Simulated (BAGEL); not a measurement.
**CASSCF(6,4)/3-21G (DKH2, density fitting with svp-jkfit, 3 states averaged) run of C3H6O (propylene oxide)**

Aim: the energy change on altering one bond length of C3H6O (propylene oxide) at CASSCF(6,4)/3-21G (DKH2, density fitting with svp-jkfit, 3 states averaged), from 2 runs. 

Program for the calculation: BAGEL 1.2.2.

4 further runs of the same task are left out: 3 that didn't finish, 1 set aside as unsound or not needed.

### 1 Starting point

The species is C3H6O (10 atoms), meant as a singlet with charge 0. As SMILES, `CC1CO1`. The coordinates come from a PBE0-D4/def2-TZVP relaxation.

Bond lengths: C1–C2 1.495 Å, C2–C3 1.459 Å, C2–O4 1.420 Å, C3–O4 1.418 Å, C1–H5 1.091 Å, C1–H6 1.093 Å, C1–H7 1.093 Å, C2–H8 1.090 Å, C3–H9 1.088 Å, C3–H10 1.087 Å. Some angles: C1–C2–C3 122.2°, C1–C2–O4 116.7°, C3–C2–O4 59.0°, C2–C3–O4 59.1°, C2–O4–C3 61.9°, C1–C2–H8 115.7°, C3–C2–H8 117.1°, O4–C2–H8 113.3°, C2–C1–H5 110.5°, C2–C1–H6 110.6°.

### 2 State gradients and their coupling at CASSCF(6,4)/3-21G (DKH2, density fitting with svp-jkfit, 3 states averaged)

calc.json reads:

```json
{ "bagel" : [

{
  "title" : "molecule",
  "basis" : "3-21g",
  "df_basis" : "svp-jkfit",
  "angstrom" : true,
  "dkh" : true,
  "geometry" : [
    { "atom" : "C", "xyz" : [    0.210800,    0.403200,   -1.162600 ] },
    { "atom" : "C", "xyz" : [    0.448800,   -0.233800,    0.169000 ] },
    { "atom" : "C", "xyz" : [   -0.546800,   -0.202400,    1.234900 ] },
    { "atom" : "O", "xyz" : [   -0.330600,   -1.380700,    0.475800 ] },
    { "atom" : "H", "xyz" : [   -0.858600,    0.462700,   -1.372600 ] },
    { "atom" : "H", "xyz" : [    0.629100,    1.412900,   -1.185300 ] },
    { "atom" : "H", "xyz" : [    0.685000,   -0.176600,   -1.958300 ] },
    { "atom" : "H", "xyz" : [    1.492600,   -0.328400,    0.468200 ] },
    { "atom" : "H", "xyz" : [   -1.496300,    0.297800,    1.056000 ] },
    { "atom" : "H", "xyz" : [   -0.234000,   -0.254600,    2.274900 ] }
  ]
},
{ "title" : "hf", "charge" : 0 },
{
  "title" : "forces",
  "dipole" : true,
  "grads" : [
    { "title" : "force", "target" : 0 },
    { "title" : "force", "target" : 1 },
    { "title" : "nacme", "target" : 0, "target2" : 1, "nacmtype" : "full" }
  ],
  "method" : [
    {
      "title" : "casscf",
      "nstate" : 3,
      "nact" : 4,
      "nclosed" : 13,
      "charge" : 0,
      "maxiter" : 200,
      "natocc" : true,
      "canonical" : true
    }
  ]
}

]}
```

Launch:

```
$ BAGEL_NUM_THREADS=1 BAGEL calc.json > calc.out
```

Standard output:

```text
* using 1 threads per process

  ===============================================================
  ===============================================================

  *** Geometry ***

  { "atom" : "C", "xyz" : [      0.398354,      0.761938,     -2.196996 ] },
  { "atom" : "C", "xyz" : [      0.848109,     -0.441818,      0.319364 ] },
  { "atom" : "C", "xyz" : [     -1.033302,     -0.382481,      2.333623 ] },
  { "atom" : "O", "xyz" : [     -0.624743,     -2.609145,      0.899132 ] },
  { "atom" : "H", "xyz" : [     -1.622519,      0.874376,     -2.593838 ] },
  { "atom" : "H", "xyz" : [      1.188827,      2.669994,     -2.239892 ] },
  { "atom" : "H", "xyz" : [      1.294462,     -0.333726,     -3.700651 ] },
  { "atom" : "H", "xyz" : [      2.820605,     -0.620586,      0.884770 ] },
  { "atom" : "H", "xyz" : [     -2.827597,      0.562760,      1.995551 ] },
  { "atom" : "H", "xyz" : [     -0.442196,     -0.481124,      4.298938 ] },

  Number of auxiliary basis functions:      410

  Since a DF basis is specified, we compute 2- and 3-index integrals:
    o Being stored without compression. Storage requirement is 0.008 GB

  Number of basis functions:       48
  Number of electrons      :       32

    * METHOD: MOLECULE                             0.12

  *** RHF ***

  === Nuclear Repulsion ===
   125.3914820886

      * DIIS with orbital gradients will be used.

  === RHF iteration (3-21g) ===
      0       -190.81366760          0.02189618           0.02
      1       -190.88506730          0.01187833           0.02
      2       -190.90610201          0.00239656           0.02
      3       -190.90736570          0.00047035           0.02
      4       -190.90742432          0.00011644           0.02
      5       -190.90743145          0.00002391           0.02
      6       -190.90743175          0.00000870           0.02
      7       -190.90743177          0.00000250           0.02
      8       -190.90743178          0.00000058           0.02
      9       -190.90743178          0.00000022           0.02
     10       -190.90743178          0.00000007           0.02
     11       -190.90743178          0.00000002           0.02
     12       -190.90743178          0.00000001           0.02
    * SCF iteration converged.

    * Permanent dipole moment:
           (   -0.242702,    -0.978827,    -0.094712) a.u.

    * METHOD: HF                                   0.34

  The gradients will be computed analytically.
  ---------------------------
      CASSCF calculation
  ---------------------------

    * nstate   :      3
    * nclosed  :     13
    * nact     :      4
    * nvirt    :     31
  === CASSCF iteration (3-21g) ===

    * Using the second-order algorithm

      0  0      -190.90754651     2.23e-02      0.01
      0  1      -190.42932436     0.00e+00      0.01
      0  2      -190.40846729     0.00e+00      0.01

      1  0      -190.88568902     1.77e-03      0.14
      1  1      -190.47451079     0.00e+00      0.14
      1  2      -190.45997877     0.00e+00      0.14

      2  0      -190.88490418     7.25e-03      0.10
      2  1      -190.53430698     0.00e+00      0.10
      2  2      -190.46056706     0.00e+00      0.10

      3  0      -190.90732305     5.01e-03      0.10
      3  1      -190.57253072     0.00e+00      0.10
      3  2      -190.47903311     0.00e+00      0.10

      4  0      -190.91506169     6.74e-04      0.11
      4  1      -190.57991162     0.00e+00      0.11
      4  2      -190.48665216     0.00e+00      0.11

      5  0      -190.91506740     1.92e-04      0.10
      5  1      -190.58017025     0.00e+00      0.10
      5  2      -190.48723607     0.00e+00      0.10

      6  0      -190.91498916     6.70e-05      0.11
      6  1      -190.58012189     0.00e+00      0.11
      6  2      -190.48740393     0.00e+00      0.11

      7  0      -190.91496539     2.37e-05      0.11
      7  1      -190.58010611     0.00e+00      0.11
      7  2      -190.48744800     0.00e+00      0.11

      8  0      -190.91495759     8.38e-06      0.11
      8  1      -190.58010174     0.00e+00      0.11
      8  2      -190.48746071     0.00e+00      0.11

      9  0      -190.91495496     2.94e-06      0.10
      9  1      -190.58010054     0.00e+00      0.10
      9  2      -190.48746461     0.00e+00      0.10

     10  0      -190.91495407     1.03e-06      0.11
     10  1      -190.58010020     0.00e+00      0.11
     10  2      -190.48746585     0.00e+00      0.11

     11  0      -190.91495376     3.62e-07      0.10
     11  1      -190.58010010     0.00e+00      0.10
     11  2      -190.48746626     0.00e+00      0.10

     12  0      -190.91495365     1.27e-07      0.10
     12  1      -190.58010007     0.00e+00      0.10
     12  2      -190.48746640     0.00e+00      0.10

     13  0      -190.91495362     4.44e-08      0.09
     13  1      -190.58010006     0.00e+00      0.09
     13  2      -190.48746644     0.00e+00      0.09

     14  0      -190.91495360     1.56e-08      0.08
     14  1      -190.58010005     0.00e+00      0.08
     14  2      -190.48746646     0.00e+00      0.08

     15  0      -190.91495360     5.48e-09      0.08
     15  1      -190.58010005     0.00e+00      0.08
     15  2      -190.48746646     0.00e+00      0.08

    * Second-order optimization converged. *

     guess   0:   closed 111.                 open ....
     guess   1:   closed 11..                 open ..11
     guess   2:   closed 1.1.                 open .1.1

  === FCI iteration ===

      0  0      -190.88691552     3.81e-02      0.00
      0  1      -190.56829107     2.16e-02      0.00
      0  2      -190.46487783     2.11e-02      0.00

      1  0      -190.91481833     2.98e-03      0.00
      1  1      -190.58006277     1.19e-03      0.00
      1  2      -190.48525134     9.23e-03      0.00

      2  0      -190.91495348     8.77e-05      0.00
      2  1      -190.58010005     3.60e-06      0.00
      2  2      -190.48746362     3.29e-04      0.00

      3  0 *    -190.91495360     1.52e-15      0.00
      3  1 *    -190.58010005     6.15e-15      0.00
      3  2 *    -190.48746646     7.64e-15      0.00

     * ci vector, state   0, <S^2> = 0.0000
       222.     0.9787341538
       a22b     0.1087848931
       b22a     0.1087848931
       .222    -0.0891528617
       2a2b     0.0577442529
       2b2a     0.0577442529

     * ci vector, state   1, <S^2> = -0.0000
       22ab     0.6980852915
       22ba     0.6980852915
       b2a2    -0.0870476370
       a2b2    -0.0870476370
       2a2b     0.0581354212
       2b2a     0.0581354212

     * ci vector, state   2, <S^2> = -0.0000
       2a2b     0.6757443076
       2b2a     0.6757443076
       b22a    -0.1870293807
       a22b    -0.1870293807
       .222     0.0721204785
       2.22    -0.0605140962
       22ab    -0.0556745274
       22ba    -0.0556745274
    * Permanent dipole moment: CASSCF unrelaxed dipole moment: 0
           (   -0.292489,    -1.083325,    -0.056668) a.u.

    * Permanent dipole moment: CASSCF unrelaxed dipole moment: 1
           (   -0.437911,    -0.136492,     0.490370) a.u.

    * Permanent dipole moment: CASSCF unrelaxed dipole moment: 2
           (   -0.682640,    -0.587359,     0.636637) a.u.

    * Permanent dipole moment: CASSCF unrelaxed dipole moment: 1 - 0
           (    0.032251,    -0.015645,     0.004742) a.u.

    * Permanent dipole moment: CASSCF unrelaxed dipole moment: 2 - 0
           (   -0.356491,     0.036047,     0.422816) a.u.

    * Permanent dipole moment: CASSCF unrelaxed dipole moment: 2 - 1
           (    0.100998,    -0.017435,     0.072538) a.u.

  * CASSCF dipole moments

    * State             0 :   (   -0.292489,    -1.083325,    -0.056668) a.u.

    * State             1 :   (   -0.437911,    -0.136492,     0.490370) a.u.

    * State             2 :   (   -0.682640,    -0.587359,     0.636637) a.u.

    * Transition    1 - 0 :   (    0.032251,    -0.015645,     0.004742) a.u.
    * Oscillator strength :   0.000292 a.u.

    * Transition    2 - 0 :   (   -0.356491,     0.036047,     0.422816) a.u.
    * Oscillator strength :   0.087537 a.u.

    * Transition    2 - 1 :   (    0.100998,    -0.017435,     0.072538) a.u.
    * Oscillator strength :   0.000974 a.u.

    * Permanent dipole moment: Unrelaxed
           (   -0.292489,    -1.083325,    -0.056668) a.u.

  === CASSCF Z-vector iteration ===

         0      0.0012303114     0.0081580842      0.04
         1      0.0005689446     0.0021149904      0.04
         2      0.0003009973     0.0025359238      0.04
         3      0.0003302101     0.0022115240      0.04
         4      0.0002364292     0.0012356842      0.04
         5      0.0001417437     0.0006115659      0.04
         6      0.0000714420     0.0003073246      0.04
         7      0.0000487054     0.0003343887      0.04
         8      0.0000530962     0.0002857176      0.04
         9      0.0000366360     0.0001761744      0.04
        10      0.0000214029     0.0001266443      0.04
        11      0.0000137499     0.0001295261      0.04
        12      0.0000119654     0.0001349503      0.04
        13      0.0000125911     0.0001307060      0.04
        14      0.0000124137     0.0001091962      0.04
        15      0.0000086779     0.0000506284      0.04
        16      0.0000036229     0.0000216087      0.04
        17      0.0000020045     0.0000092886      0.04
        18      0.0000009428     0.0000022533      0.04
        19      0.0000003492     0.0000009900      0.04
        20      0.0000002122     0.0000008221      0.04
        21      0.0000001378     0.0000005144      0.04
        22      0.0000000761     0.0000003082      0.04
        23      0.0000000401     0.0000001719      0.04
        24      0.0000000182     0.0000000750      0.04
        25      0.0000000073     0.0000000281      0.04
        26      0.0000000031     0.0000000090      0.04
        27      0.0000000014     0.0000000051      0.04
    * Permanent dipole moment: Relaxed
           (   -0.293140,    -0.957940,    -0.016655) a.u.

  * Nuclear energy gradient

    o Atom   0
        x          0.0037408697
        y         -0.0078535965
        z          0.0101395604
    o Atom   1
        x         -0.0212865102
        y         -0.0059959987
        z         -0.0096657416
    o Atom   2
        x          0.0213460603
        y         -0.0749347619
        z         -0.0537522771
    o Atom   3
        x         -0.0051236451
        y          0.0918509069
        z          0.0501867456
    o Atom   4
        x         -0.0063248692
        y          0.0011683534
        z         -0.0010535075
    o Atom   5
        x          0.0027330905
        y          0.0057054989
        z         -0.0003233095
    o Atom   6
        x          0.0029273980
        y         -0.0026436983
        z         -0.0055468358
    o Atom   7
        x          0.0107374395
        y         -0.0029261843
        z          0.0028796714
    o Atom   8
        x         -0.0104336488
        y          0.0008692332
        z         -0.0026899478
    o Atom   9
        x          0.0016838154
        y         -0.0052397528
        z          0.0098256420
  * Gradient computed with                              1.84

    * Permanent dipole moment: Unrelaxed
           (   -0.437911,    -0.136492,     0.490370) a.u.

  === CASSCF Z-vector iteration ===

         0      0.0010425189     0.0076273643      0.04
         1      0.0005332200     0.0024228805      0.04
         2      0.0003970194     0.0030018058      0.04
         3      0.0004031274     0.0017910072      0.04
         4      0.0002726602     0.0013637657      0.04
         5      0.0001533064     0.0008096203      0.04
         6      0.0000853832     0.0005674101      0.04
         7      0.0000471316     0.0004086654      0.04
         8      0.0000279017     0.0003744029      0.04
         9      0.0000302348     0.0003632543      0.04
        10      0.0000246677     0.0002953729      0.04
        11      0.0000169016     0.0003007669      0.04
        12      0.0000218679     0.0002675923      0.04
        13      0.0000187255     0.0001622455      0.04
        14      0.0000112089     0.0000582462      0.04
        15      0.0000056388     0.0000292320      0.04
        16      0.0000029032     0.0000152500      0.04
        17      0.0000017015     0.0000084484      0.04
        18      0.0000007739     0.0000038228      0.04
        19      0.0000003782     0.0000024860      0.04
        20      0.0000002154     0.0000010032      0.04
        21      0.0000001066     0.0000006012      0.04
        22      0.0000000608     0.0000003177      0.04
        23      0.0000000300     0.0000001644      0.04
        24      0.0000000183     0.0000000893      0.04
        25      0.0000000090     0.0000000347      0.04
        26      0.0000000039     0.0000000136      0.04
        27      0.0000000016     0.0000000037      0.04
    * Permanent dipole moment: Relaxed
           (   -0.495509,    -0.252735,     0.492979) a.u.

  * Nuclear energy gradient

    o Atom   0
        x          0.0033505947
        y          0.0099778305
        z          0.0166438851
    o Atom   1
        x         -0.0531822819
        y         -0.0413101636
        z          0.0101956806
    o Atom   2
        x          0.0883361921
        y         -0.3052059287
        z         -0.2273816760
    o Atom   3
        x         -0.0446811163
        y          0.3169898494
        z          0.1889721335
    o Atom   4
        x         -0.0055512980
        y         -0.0022775076
        z         -0.0002575623
    o Atom   5
        x          0.0030347751
        y          0.0071391311
        z         -0.0055941089
    o Atom   6
        x          0.0034021112
        y         -0.0045009221
        z         -0.0000971167
    o Atom   7
        x          0.0117369560
        y          0.0095172281
        z          0.0062946530
    o Atom   8
        x         -0.0121734825
        y          0.0088581820
        z         -0.0036655183
    o Atom   9
        x          0.0057275497
        y          0.0008123008
        z          0.0148896300
  * Gradient computed with                              1.85

  === NACME evaluation ===

    * NACME Target states: 0 - 1
    * Energy gap is:       -9.1118291309 eV

    * Permanent dipole moment: Transition dipole moment between 0 - 1
           (    0.032251,    -0.015645,     0.004742) a.u.

    * Oscillator strength for transition between 0 - 1 -0.000292 a.u.

  === CASSCF Z-vector iteration ===

         0      0.0004790113     0.0031888228      0.04
         1      0.0003464904     0.0032629630      0.04
         2      0.0003670848     0.0028712809      0.04
         3      0.0002436048     0.0010968015      0.04
         4      0.0001390923     0.0007529322      0.04
         5      0.0000662685     0.0004867418      0.04
         6      0.0000283910     0.0004340894      0.04
         7      0.0000299496     0.0004277389      0.04
         8      0.0000220772     0.0003618588      0.04
         9      0.0000162481     0.0003495346      0.04
        10      0.0000257913     0.0002849888      0.04
        11      0.0000217471     0.0001603797      0.04
        12      0.0000108074     0.0001018482      0.04
        13      0.0000064301     0.0000772778      0.04
        14      0.0000045956     0.0000482472      0.04
        15      0.0000033039     0.0000251983      0.04
        16      0.0000016185     0.0000084260      0.04
        17      0.0000007277     0.0000052072      0.04
        18      0.0000003743     0.0000021521      0.05
        19      0.0000001970     0.0000010146      0.04
        20      0.0000001016     0.0000005555      0.04
        21      0.0000000536     0.0000003111      0.04
        22      0.0000000300     0.0000000941      0.04
        23      0.0000000153     0.0000000639      0.04
        24      0.0000000104     0.0000000396      0.04
        25      0.0000000063     0.0000000282      0.04
        26      0.0000000032     0.0000000163      0.04
        27      0.0000000011     0.0000000053      0.04
    * Permanent dipole moment: Relaxed
           (    0.080405,    -0.036688,     0.049473) a.u.

  * Nuclear energy gradient

    o Atom   0
        x          0.1547162486
        y          0.0424907018
        z         -0.1840229387
    o Atom   1
        x         -0.7110121889
        y          1.1956311999
        z         -0.2402394400
    o Atom   2
        x          1.7037208464
        y         -0.1955462566
        z          2.1488834934
    o Atom   3
        x         -1.7840965750
        y         -0.1368774372
        z         -1.5521878706
    o Atom   4
        x         -0.0485401498
        y         -0.5533072882
        z         -0.2290447632
    o Atom   5
        x          0.3933442499
        y         -0.0688558094
        z          0.0306134850
    o Atom   6
        x         -0.0542399387
        y          0.0966861936
        z         -0.2256448821
    o Atom   7
        x         -0.1287343922
        y          0.1713898649
        z          0.0851316761
    o Atom   8
        x         -0.1417782323
        y          0.3845431312
        z          0.6906162242
    o Atom   9
        x          0.6669204036
        y         -0.9609978101
        z         -0.4794257680
  * Gradient computed with                              1.88

    * METHOD: FORCES                               7.18

  ===============================================================
```

Wall time 7.8 s (1 thread of Arm Neoverse V1, shared host).

The roots found:

```tsv
excited state	energy (eV)
1	9.112
2	11.633
```

(Continued in part 2 of 2.)
